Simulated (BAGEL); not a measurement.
# UHF/STO-3G (density fitting with qzvpp-jkfit) run of C4H7 (SMILES C=C[CH]C)

What is the vertical ionisation energy of C4H7 at UHF/STO-3G (density fitting with qzvpp-jkfit)? 

The results are computed with BAGEL 1.2.2.

1 further run of the same task is left out (it didn't finish).

### Step 1. The molecule

The species is C4H7 (11 atoms), meant as a doublet with charge 0. SMILES: `C=C[CH]C`. Geometry: relaxed at GFN2-xTB.

Bond lengths: C1–C2 1.369 Å, C2–C3 1.377 Å, C3–C4 1.482 Å, C1–H5 1.076 Å, C1–H6 1.074 Å, C2–H7 1.084 Å, C3–H8 1.081 Å, C4–H9 1.088 Å, C4–H10 1.093 Å, C4–H11 1.092 Å. Some angles: C1–C2–C3 124.6°, C2–C3–C4 124.0°, C1–C2–H7 118.0°, C3–C2–H7 117.4°, C2–C1–H5 121.0°, C2–C1–H6 121.6°, C2–C3–H8 119.1°, C4–C3–H8 116.9°, C3–C4–H9 111.3°, C3–C4–H10 110.6°.

### Step 2. The energy at UHF/STO-3G (density fitting with qzvpp-jkfit)

The input, calc.json:

```json
{ "bagel" : [

{
  "title" : "molecule",
  "basis" : "sto-3g",
  "df_basis" : "qzvpp-jkfit",
  "angstrom" : true,
  "geometry" : [
    { "atom" : "C", "xyz" : [    0.614920,    1.876790,   -0.595710 ] },
    { "atom" : "C", "xyz" : [   -0.162750,    0.787730,   -0.304750 ] },
    { "atom" : "C", "xyz" : [    0.316460,   -0.406820,    0.185610 ] },
    { "atom" : "C", "xyz" : [   -0.537040,   -1.577510,    0.498440 ] },
    { "atom" : "H", "xyz" : [    1.680500,    1.852200,   -0.449780 ] },
    { "atom" : "H", "xyz" : [    0.189850,    2.786600,   -0.977320 ] },
    { "atom" : "H", "xyz" : [   -1.231120,    0.866900,   -0.470230 ] },
    { "atom" : "H", "xyz" : [    1.377590,   -0.514990,    0.360240 ] },
    { "atom" : "H", "xyz" : [   -1.583300,   -1.371310,    0.284450 ] },
    { "atom" : "H", "xyz" : [   -0.441420,   -1.851700,    1.551690 ] },
    { "atom" : "H", "xyz" : [   -0.223680,   -2.447900,   -0.082630 ] }
  ]
},
{
  "title" : "uhf",
  "nopen" : 1
},
{
  "title" : "print",
  "file" : "orbitals.molden",
  "orbitals" : true
}

]}
```

The run is started by

```
$ BAGEL_NUM_THREADS=1 BAGEL calc.json > calc.out
```

What it wrote:

```text
* using 1 threads per process

  ===============================================================
  ===============================================================

  *** Geometry ***

  { "atom" : "C", "xyz" : [      1.162030,      3.546619,     -1.125729 ] },
  { "atom" : "C", "xyz" : [     -0.307553,      1.488594,     -0.575894 ] },
  { "atom" : "C", "xyz" : [      0.598023,     -0.768778,      0.350752 ] },
  { "atom" : "C", "xyz" : [     -1.014859,     -2.981062,      0.941915 ] },
  { "atom" : "H", "xyz" : [      3.175685,      3.500151,     -0.849961 ] },
  { "atom" : "H", "xyz" : [      0.358765,      5.265911,     -1.846867 ] },
  { "atom" : "H", "xyz" : [     -2.326480,      1.638204,     -0.888606 ] },
  { "atom" : "H", "xyz" : [      2.603268,     -0.973190,      0.680755 ] },
  { "atom" : "H", "xyz" : [     -2.992003,     -2.591400,      0.537533 ] },
  { "atom" : "H", "xyz" : [     -0.834163,     -3.499206,      2.932269 ] },
  { "atom" : "H", "xyz" : [     -0.422694,     -4.625861,     -0.156148 ] },

  Number of auxiliary basis functions:      426

  Since a DF basis is specified, we compute 2- and 3-index integrals:
    o Being stored without compression. Storage requirement is 0.002 GB

  Number of basis functions:       27
  Number of electrons      :       31

    * METHOD: MOLECULE                             0.11

  *** Open-shell HF ***

  === Nuclear Repulsion ===
   110.0172528368

      * DIIS with orbital gradients will be used.

  === UHF iteration (sto-3g) ===
      0       -153.57221530          0.01594120           0.02
      1       -153.61344632          0.00444487           0.02
      2       -153.62533254          0.00127220           0.02
      3       -153.63182154          0.00049019           0.02
      4       -153.63470430          0.00022379           0.02
      5       -153.63699210          0.00008430           0.02
      6       -153.63725609          0.00002526           0.02
      7       -153.63726444          0.00000981           0.02
      8       -153.63726667          0.00000395           0.02
      9       -153.63726723          0.00000081           0.02
     10       -153.63726724          0.00000025           0.02
     11       -153.63726724          0.00000012           0.02
     12       -153.63726724          0.00000007           0.02
     13       -153.63726724          0.00000002           0.02
     14       -153.63726724          0.00000001           0.02
    * SCF iteration converged.

    * S^2 (UHF) is 1.0461

    * Permanent dipole moment:
           (    0.015077,     0.066853,    -0.022459) a.u.

    * METHOD: UHF                                  0.30

    * METHOD: PRINT                                0.00

  ===============================================================
```

Run time: 0.56 s. Hardware: 1 thread of Arm Neoverse V2, shared host.

### Step 3. The singlet cation

The input, calc.json:

```json
{ "bagel": [

{
  "title": "molecule",
  "basis": "sto-3g",
  "df_basis": "qzvpp-jkfit",
  "angstrom": "true",
  "geometry": [
    { "atom": "C", "xyz": [    0.614920,    1.876790,   -0.595710 ] },
    { "atom": "C", "xyz": [   -0.162750,    0.787730,   -0.304750 ] },
    { "atom": "C", "xyz": [    0.316460,   -0.406820,    0.185610 ] },
    { "atom": "C", "xyz": [   -0.537040,   -1.577510,    0.498440 ] },
    { "atom": "H", "xyz": [    1.680500,    1.852200,   -0.449780 ] },
    { "atom": "H", "xyz": [    0.189850,    2.786600,   -0.977320 ] },
    { "atom": "H", "xyz": [   -1.231120,    0.866900,   -0.470230 ] },
    { "atom": "H", "xyz": [    1.377590,   -0.514990,    0.360240 ] },
    { "atom": "H", "xyz": [   -1.583300,   -1.371310,    0.284450 ] },
    { "atom": "H", "xyz": [   -0.441420,   -1.851700,    1.551690 ] },
    { "atom": "H", "xyz": [   -0.223680,   -2.447900,   -0.082630 ] }
  ]
},
{
  "title": "hf",
  "charge": 1
},
{
  "title": "print",
  "file": "orbitals.molden",
  "orbitals": "true"
}

]}
```

The run is started by

```
$ BAGEL_NUM_THREADS=1 BAGEL calc.json > calc.out
```

What it wrote:

```text
* using 1 threads per process

  ===============================================================
  ===============================================================

  *** Geometry ***

  { "atom" : "C", "xyz" : [      1.162030,      3.546619,     -1.125729 ] },
  { "atom" : "C", "xyz" : [     -0.307553,      1.488594,     -0.575894 ] },
  { "atom" : "C", "xyz" : [      0.598023,     -0.768778,      0.350752 ] },
  { "atom" : "C", "xyz" : [     -1.014859,     -2.981062,      0.941915 ] },
  { "atom" : "H", "xyz" : [      3.175685,      3.500151,     -0.849961 ] },
  { "atom" : "H", "xyz" : [      0.358765,      5.265911,     -1.846867 ] },
  { "atom" : "H", "xyz" : [     -2.326480,      1.638204,     -0.888606 ] },
  { "atom" : "H", "xyz" : [      2.603268,     -0.973190,      0.680755 ] },
  { "atom" : "H", "xyz" : [     -2.992003,     -2.591400,      0.537533 ] },
  { "atom" : "H", "xyz" : [     -0.834163,     -3.499206,      2.932269 ] },
  { "atom" : "H", "xyz" : [     -0.422694,     -4.625861,     -0.156148 ] },

  Number of auxiliary basis functions:      426

  Since a DF basis is specified, we compute 2- and 3-index integrals:
    o Being stored without compression. Storage requirement is 0.002 GB

  Number of basis functions:       27
  Number of electrons      :       31

    * METHOD: MOLECULE                             0.11

  *** RHF ***

  === Nuclear Repulsion ===
   110.0172528368

      * DIIS with orbital gradients will be used.

  === RHF iteration (sto-3g) ===
      0       -153.35335721          0.01363655           0.01
      1       -153.41039022          0.00303282           0.01
      2       -153.41311638          0.00107139           0.01
      3       -153.41348391          0.00039350           0.01
      4       -153.41353175          0.00010630           0.01
      5       -153.41353693          0.00002463           0.01
      6       -153.41353711          0.00000465           0.01
      7       -153.41353711          0.00000100           0.01
      8       -153.41353711          0.00000026           0.01
      9       -153.41353711          0.00000007           0.01
     10       -153.41353711          0.00000003           0.01
     11       -153.41353711          0.00000001           0.01
     12       -153.41353711          0.00000000           0.01
    * SCF iteration converged.

    * Permanent dipole moment:
           (   -0.596940,    -0.538929,     0.116094) a.u.

    * METHOD: HF                                   0.15

    * METHOD: PRINT                                0.00

  ===============================================================
```

Run time: 0.42 s. Hardware: 1 thread of Arm Neoverse V2, shared host.

### Step 4. Summary of results

Level: UHF/STO-3G (density fitting with qzvpp-jkfit).

| quantity | value |
| --- | --- |
| doublet C4H7: total energy | -153.63727 Eh |
| doublet C4H7: dipole moment | 0.18 D |
| doublet C4H7: ⟨S²⟩ | 1.046 |
| singlet cation: total energy | -153.41354 Eh |
| singlet cation: HOMO energy | -16.67 eV |
| singlet cation: LUMO energy | -4.06 eV |
| singlet cation: HOMO–LUMO gap | 12.61 eV |
| vertical ionisation energy (to the singlet cation) | 6.088 eV |

In words: Removing an electron at fixed nuclei costs 6.09 eV (587 kJ/mol). Only the singlet of the ionised species was computed; a triplet could lie lower. In a minimal basis such a difference can be off by several eV, whatever the method. ⟨S²⟩ (doublet C4H7) is 1.05 where a pure doublet has 0.75: the reference is spin-contaminated.
